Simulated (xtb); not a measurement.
xtb input (GFN2-xTB):

```bash
xtb mol.xyz --gfn 2 --ohess tight --chrg 0 --uhf 1
```
mol.xyz:
```
4

Si     0.32664166     0.31670117     0.27409621
Cl    -0.87301288    -0.88689563     1.43040491
Cl     1.46670315    -0.89740484    -0.90885567
Cl    -0.87181366     1.42895524    -0.86166291
```

End of the output:

```
optimized geometry written to: xtbopt.xyz

           -------------------------------------------------
          | TOTAL ENERGY              -15.448390308517 Eh   |
          | TOTAL ENTHALPY            -15.437686261456 Eh   |
          | TOTAL FREE ENERGY         -15.474151622472 Eh   |
          | GRADIENT NORM               0.000061272308 Eh/α |
          | HOMO-LUMO GAP               4.044776065682 eV   |
           -------------------------------------------------

------------------------------------------------------------------------
------------------------------------------------------------------------
 total:
 SCF:
 ANC optimizer:
 analytical hessian:
```
